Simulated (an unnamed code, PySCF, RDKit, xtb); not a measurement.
# Which structure has the formula [C3H6]+?, part 2 of 2

Given the formula [C3H6]+ (charge +1, odd number of electrons) and nothing else, which arrangement of the atoms is the most stable in the gas at 298.15 K, and what are its properties?

xtb, the unnamed code and PySCF; isolated molecules. The steps go on from the part before.

**12. Density, orbitals and dipole (PBE0/def2-TZVPD)**

The input, input.yaml:

```yaml
crystal:
  periodic: [false, false, false]
  atoms:
    - symbol: C
      position_ang: [-1.039838, 1.866629, 0.848587]
    - symbol: C
      position_ang: [0.125716, 1.149949, 0.489604]
    - symbol: C
      position_ang: [1.215023, 0.860442, 1.394295]
    - symbol: H
      position_ang: [-1.827538, 2.045806, 0.123637]
    - symbol: H
      position_ang: [-1.166542, 2.250156, 1.857045]
    - symbol: H
      position_ang: [0.202028, 0.795947, -0.537457]
    - symbol: H
      position_ang: [1.091670, 1.232681, 2.408663]
    - symbol: H
      position_ang: [2.158792, 1.231094, 0.946320]
    - symbol: H
      position_ang: [1.404402, -0.231378, 1.390359]
basis:
  gaussian:
    orbitals: def2-TZVPD
total_charge: 1
magnetization:
  spin_polarized: true
  initial_magnetization: 1
hamiltonian:
  xc: pbe0
output: {forces: true, orbitals: {seedname: orbitals}}
```

Command:

```sh
$ dft run input.yaml --threads 2 --pin off --max-ram 4350MiB --events-out events.jsonl --progress --plain --runs-dir runs
```

Standard output, shortened:

```text
Warning: RAYON_NUM_THREADS=2 ignored (pool sized by the plan → 2); use --threads N
Functional definition: PBE0
  name "PBE0"
[...]
828 factors; their error is unknown
[...]
mean field -3195.95017688 eV, -117.4490027076 hartree, gradient 1.2e-5 eV, S^2 0.752848; 0 other end points of the search recorded, 0 dependent functions left out
[...]
reference -3195.95020415 eV, -117.4490037095 hartree; 12, 11 occupied and 153, 154 virtual orbitals, 828 factors
Total energy: -3195.95020415 eV, -117.4490037095 hartree
Atom 0 at    -1.039838     1.866629     0.848587 Å, force     0.172957    -0.103869    -0.045042 eV/Å
Atom 1 at     0.125716     1.149949     0.489604 Å, force     0.045981     0.049904     0.236929 eV/Å
Atom 2 at     1.215023     0.860442     1.394295 Å, force    -0.149000     0.039354    -0.127259 eV/Å
Atom 3 at    -1.827538     2.045806     0.123637 Å, force     0.004129    -0.006462    -0.013741 eV/Å
Atom 4 at    -1.166542     2.250156     1.857045 Å, force     0.014118    -0.005088     0.007666 eV/Å
Atom 5 at     0.202028     0.795947    -0.537457 Å, force     0.002674    -0.005702    -0.012149 eV/Å
Atom 6 at     1.091670     1.232681     2.408663 Å, force    -0.014128     0.002829    -0.014668 eV/Å
Atom 7 at     2.158792     1.231094     0.946320 Å, force    -0.051952    -0.011047    -0.007893 eV/Å
Atom 8 at     1.404402    -0.231378     1.390359 Å, force    -0.024779     0.040082    -0.023842 eV/Å
Dipole moment:    -0.142992     0.042997    -0.105083 e Å
```

Wall time 11 s (2 threads of Intel Xeon at 2.50GHz (Skylake/Cascade Lake), shared host).

**13. Frequencies after a tight-binding relaxation (GFN2-xTB)**

The input, start.xyz:

```xyz
9
c270a
C     -1.039838     1.866629     0.848587
C      0.125716     1.149949     0.489604
C      1.215023     0.860442     1.394295
H     -1.827538     2.045806     0.123637
H     -1.166542     2.250156     1.857045
H      0.202028     0.795947    -0.537457
H      1.091670     1.232681     2.408663
H      2.158792     1.231094     0.946320
H      1.404402    -0.231378     1.390359
```

Command:

```sh
$ xtb start.xyz --gfn 2 --ohess tight --chrg 1 --uhf 1
```

Standard output, shortened:

```text
* xtb version 6.7.1
[...]
          :  # basis functions                  18          :
[...]
          :  # electrons                        17          :
[...]
          :  Hamiltonian                  GFN2-xTB          :
[...]
          :  net charge                          1          :
          :  unpaired electrons                  1          :
[...]
   *** convergence criteria satisfied after 10 iterations ***
[...]
   *** GEOMETRY OPTIMIZATION CONVERGED AFTER 17 ITERATIONS ***
[...]
   *** convergence criteria satisfied after 3 iterations ***
[...]
         ::                     SUMMARY                     ::
         :::::::::::::::::::::::::::::::::::::::::::::::::::::
         :: total energy              -8.916729175066 Eh    ::
         :: gradient norm              0.000168189020 Eh/a0 ::
         :: HOMO-LUMO gap              4.171962810898 eV    ::
         ::.................................................::
         :: SCC energy                -9.081246893215 Eh    ::
         :: -> isotropic ES            0.108732157634 Eh    ::
         :: -> anisotropic ES         -0.019828934270 Eh    ::
         :: -> anisotropic XC          0.013045979213 Eh    ::
         :: -> dispersion             -0.002286563385 Eh    ::
         :: repulsion energy           0.164517718150 Eh    ::
         :: add. restraining           0.000000000000 Eh    ::
         :: total charge               1.000000000000 e     ::
         :::::::::::::::::::::::::::::::::::::::::::::::::::::
[...]
         9        1.0000           -0.6405569             -17.4304 (HOMO)
        10                         -0.4872401             -13.2585 (LUMO)
[...]
molecular dipole:
                 x           y           z       tot (Debye)
 q only:        0.403       2.376       1.718
   full:        0.381       2.373       1.651       7.411
molecular quadrupole (traceless):
[...]
          | TOTAL ENERGY               -8.916729175064 Eh   |
          | TOTAL ENTHALPY             -8.838308368590 Eh   |
          | TOTAL FREE ENERGY          -8.868910343884 Eh   |
          | GRADIENT NORM               0.000168261427 Eh/α |
[...]
```

**14. Electronic excitations (TD-B3LYP/def2-SVPD)**

The input, job.py:

```python
from pyscf import gto, dft, tdscf

mol = gto.M(
    atom='''
C     -1.039838     1.866629     0.848587
C      0.125716     1.149949     0.489604
C      1.215023     0.860442     1.394295
H     -1.827538     2.045806     0.123637
H     -1.166542     2.250156     1.857045
H      0.202028     0.795947    -0.537457
H      1.091670     1.232681     2.408663
H      2.158792     1.231094     0.946320
H      1.404402    -0.231378     1.390359
''',
    verbose=3,
    spin=1,
    charge=1,
    max_memory=3100,
    basis='def2-svpd',
)

ks = dft.UKS(mol)
ks.xc = 'b3lyp'
ks = ks.density_fit(auxbasis='def2-universal-jkfit')
ks.grids.level = 2
ks.max_cycle = 100
ks.kernel()
if not ks.converged:
    ks = ks.newton().run(ks.mo_coeff, ks.mo_occ)

e_tot = ks.e_tot
print('Final energy', e_tot)

td = tdscf.TDA(ks)
td.nstates = 5
td.kernel()
td.analyze()
roots = td.e * 27.211386
osc = td.oscillator_strength()
print('state   eV      nm      f')
for i, (w, f) in enumerate(zip(roots, osc), 1):
    print('%3d %9.4f %8.1f %9.5f' % (i, w, 1239.842 / w, f))
```

Command:

```sh
$ OMP_NUM_THREADS=2 python job.py
```

Standard output:

```text
WARN: HOMO -0.287260823243028 >= LUMO -0.287260823243027

converged SCF energy = -117.479993841937  <S^2> = 0.75203503  2S+1 = 2.002034
Final energy -117.4799938419375
Excitation energies (eV)
[3.11646206 3.45492062 4.53075365 4.91183128 6.04790129]

** Excitation energies and oscillator strengths **
state   eV      nm      f
  1    3.1165    397.8   0.00039
  2    3.4549    358.9   0.00169
  3    4.5308    273.7   0.05722
  4    4.9118    252.4   0.00061
  5    6.0479    205.0   0.25977
```

The roots found:

| excited state | energy (eV) | strength |
| --- | --- | --- |
| 1 | 3.116 | 0.0004 |
| 2 | 3.455 | 0.0017 |
| 3 | 4.531 | 0.0572 |
| 4 | 4.912 | 0.0006 |
| 5 | 6.048 | 0.2598 |

**15. One electron fewer at the same geometry (PBE0/def2-TZVPD)**

The input, input.yaml:

```yaml
basis:
  gaussian:
    orbitals: def2-TZVPD
crystal:
  periodic: [false, false, false]
  atoms:
    - {symbol: C, position_ang: [-1.039838, 1.866629, 0.848587]}
    - {symbol: C, position_ang: [0.125716, 1.149949, 0.489604]}
    - {symbol: C, position_ang: [1.215023, 0.860442, 1.394295]}
    - {symbol: H, position_ang: [-1.827538, 2.045806, 0.123637]}
    - {symbol: H, position_ang: [-1.166542, 2.250156, 1.857045]}
    - {symbol: H, position_ang: [0.202028, 0.795947, -0.537457]}
    - {symbol: H, position_ang: [1.091670, 1.232681, 2.408663]}
    - {symbol: H, position_ang: [2.158792, 1.231094, 0.946320]}
    - {symbol: H, position_ang: [1.404402, -0.231378, 1.390359]}
total_charge: 2
hamiltonian:
  xc: pbe0
```

Command:

```sh
$ dft run input.yaml --threads 2 --pin off --max-ram 4350MiB --events-out events.jsonl --progress --plain --runs-dir runs
```

Standard output:

```text
Warning: RAYON_NUM_THREADS=2 ignored (pool sized by the plan → 2); use --threads N
Functional definition: PBE0
  name "PBE0"
  parameter a = 0.25
  parameter kappa = 0.804
  parameter beta = 0.06672455060314922
  exchange = (1 - a)*pbe_x(kappa = kappa, mu = beta*pi^2/3) + a*exact_x
  correlation = pbe_c(beta = beta)
828 factors; their error is unknown
mean field evaluation 1: about -3167.4029 eV, gradient 6.9e1 eV
mean field evaluation 2: about -3169.6825 eV, gradient 5.8e1 eV
mean field evaluation 4: about -3178.0632 eV, gradient 6.7e0 eV
mean field evaluation 8: about -3178.1907 eV, gradient 1.6e-1 eV
mean field evaluation 16: about -3178.1527 eV, gradient 1.2e-4 eV
mean field -3178.15271168 eV, -116.7949579251 hartree, gradient 1.4e-5 eV, S^2 0.000000; 0 other end points of the search recorded, 0 dependent functions left out
reference -3178.15273720 eV, -116.7949588630 hartree; 11, 11 occupied and 154, 154 virtual orbitals, 828 factors
Total energy: -3178.15273720 eV, -116.7949588630 hartree
```

It took 4.2 s on 2 threads of Intel Xeon at 2.50GHz (Skylake/Cascade Lake), shared host.

Difference from the parent: 17.80 eV. Only this spin of the product was run; a higher spin can lie lower.

**16. One electron more at the same geometry (PBE0/def2-TZVPD)**

input.yaml: that of step 15 with these lines changed.

```diff
@@ -1,4 +1 @@
-basis:
-  gaussian:
-    orbitals: def2-TZVPD
 crystal:
@@ -15,4 +12,8 @@
     - {symbol: H, position_ang: [1.404402, -0.231378, 1.390359]}
-total_charge: 2
+basis:
+  gaussian:
+    orbitals: def2-TZVPD
 hamiltonian:
-  xc: pbe0
+  xc: {name: PBE0}
+scf:
+  lower_state_search: "off"
```

Command:

```sh
$ dft run input.yaml --threads 2 --pin off --max-ram 4350MiB --events-out events.jsonl --progress --plain --runs-dir runs
```

Standard output, shortened:

```text
Warning: RAYON_NUM_THREADS=2 ignored (pool sized by the plan → 2); use --threads N
Functional definition: PBE0
  name "PBE0"
[...]
828 factors; their error is unknown
[...]
mean field -3205.14069970 eV, -117.7867481916 hartree, gradient 1.0e-6 eV, S^2 0.000000; 0 other end points of the search recorded, 0 dependent functions left out
reference -3205.14073136 eV, -117.7867493549 hartree; 12, 12 occupied and 153, 153 virtual orbitals, 828 factors
Total energy: -3205.14073136 eV, -117.7867493549 hartree
Checks for a lower state left out: stability, starts, cluster_reference, orbital_swaps, neighbouring_geometries, increment
```

Wall time 2.5 s (2 threads of Intel Xeon at 2.50GHz (Skylake/Cascade Lake), shared host).

Parent less the species with the added electron: 9.19 eV.

**17. The quartet at the same geometry (PBE0/def2-TZVPD)**

input.yaml: that of step 16 with these lines changed.

```diff
@@ -15,5 +15,7 @@
     orbitals: def2-TZVPD
+total_charge: 1
+magnetization:
+  spin_polarized: true
+  initial_magnetization: 3
 hamiltonian:
   xc: {name: PBE0}
-scf:
-  lower_state_search: "off"
```

Command:

```sh
$ dft run input.yaml --threads 2 --pin off --max-ram 4350MiB --events-out events.jsonl --progress --plain --runs-dir runs
```

Standard output:

```text
Warning: RAYON_NUM_THREADS=2 ignored (pool sized by the plan → 2); use --threads N
Functional definition: PBE0
  name "PBE0"
  parameter a = 0.25
  parameter kappa = 0.804
  parameter beta = 0.06672455060314922
  exchange = (1 - a)*pbe_x(kappa = kappa, mu = beta*pi^2/3) + a*exact_x
  correlation = pbe_c(beta = beta)
828 factors; their error is unknown
mean field evaluation 1: about -3178.9314 eV, gradient 4.7e1 eV
mean field evaluation 2: about -3173.5925 eV, gradient 5.4e1 eV
mean field evaluation 4: about -3189.1617 eV, gradient 5.8e0 eV
mean field evaluation 8: about -3189.3464 eV, gradient 2.6e-1 eV
mean field evaluation 16: about -3189.3413 eV, gradient 1.5e-2 eV
mean field evaluation 32: about -3189.0052 eV, gradient 5.4e0 eV
mean field -3189.34132914 eV, -117.2061320327 hartree, gradient 2.0e-5 eV, S^2 3.758036; 4 other end points of the search recorded, 0 dependent functions left out
reference -3189.34135783 eV, -117.2061330871 hartree; 13, 10 occupied and 152, 155 virtual orbitals, 828 factors
Total energy: -3189.34135783 eV, -117.2061330871 hartree
```

Run time: 17 s. Hardware: 2 threads of Intel Xeon at 2.50GHz (Skylake/Cascade Lake), shared host.

It lies 6.61 eV above the doublet.

**18. Stability of the SCF solution (PBE0/def2-SVP)**

The input, geometry.xyz:

```xyz
9

C     -1.039838     1.866629     0.848587
C      0.125716     1.149949     0.489604
C      1.215023     0.860442     1.394295
H     -1.827538     2.045806     0.123637
H     -1.166542     2.250156     1.857045
H      0.202028     0.795947    -0.537457
H      1.091670     1.232681     2.408663
H      2.158792     1.231094     0.946320
H      1.404402    -0.231378     1.390359
```

The input, calc.py:

```python
from pyscf import gto, dft

mol = gto.Mole()
mol.atom = 'geometry.xyz'
mol.basis = 'def2-svp'
mol.charge = 1
mol.spin = 1
mol.verbose = 3
mol.max_memory = 3100
mol.build()

mf = dft.UKS(mol, xc='pbe0')
mf = mf.density_fit(auxbasis='def2-universal-jkfit')
mf.grids.level = 3
mf.max_cycle = 100
mf.kernel()
if not mf.converged:
    mf = mf.newton().run(mf.mo_coeff, mf.mo_occ)

e_tot = mf.e_tot
print('E(%s) = %.9f' % ('PBE0', e_tot))
mo_i, mo_e, stable_i, stable_e = mf.stability(internal=True, external=True, return_status=True)
print('stable: internal', stable_i, 'external', stable_e)
```

Command:

```sh
$ OMP_NUM_THREADS=2 python calc.py
```

Standard output:

```text
WARN: HOMO -0.287046348100076 >= LUMO -0.287046348100076

converged SCF energy = -117.321603535985  <S^2> = 0.75230531  2S+1 = 2.002304
E(PBE0) = -117.321603536
<class 'pyscf.df.df_jk.DFUKS'> wavefunction is stable in the internal stability analysis
<class 'pyscf.df.df_jk.DFUKS'> wavefunction is stable in the real -> complex stability analysis
<class 'pyscf.df.df_jk.DFUKS'> wavefunction has an UHF/UKS -> GHF/GKS instability
stable: internal True external False
```

The stability test raises a flag; for an open shell a flag towards a general spinor solution can be the free rotation of the spin.

**19. Summary of results**

This closing draws on all 2 parts.

```
                                                        quantity                                                                  value
                                          lowest structure found                                               [CH2+][CH]C, doublet, Cs
                                                          funnel  2 starts, 2 minima at GFN2-xTB, 2 screening runs, 2 relaxed, 1 ranked
harmonic wavenumbers, lowest and highest (B3LYP-D3(BJ)/6-311G**)                                                       48 and 3250 cm⁻¹
                             rotational constants, same geometry                                              1.53, 0.3068, 0.2674 cm⁻¹
            HOMO energy (highest over α and β) (PBE0/def2-TZVPD)                                                              -15.32 eV
             LUMO energy (lowest over α and β) (PBE0/def2-TZVPD)                                                              -11.45 eV
                          lowest excitation (TD-B3LYP/def2-SVPD)                                                    3.12 eV (f = 0.000)
                    strongest of the states computed, same level                                                    6.05 eV (f = 0.260)
    vertical ionisation energy (to the singlet ion of charge +2)                                                               17.80 eV
                  vertical recombination energy (electron added)                                                                9.19 eV
                                   vertical quartet less doublet                                                               +6.61 eV
```

What this shows: `[CH2+][CH]C` comes out lowest. Only this structure reached the final ranking, so no rival was compared at the last level. The stability test raises a flag; for an open shell a flag towards a general spinor solution can be the free rotation of the spin. The search is not exhaustive (a finite list of starts, one conformer a finalist), so a lower isomer can't be ruled out. Patterns outside the rules of the enumeration were met only by chance.
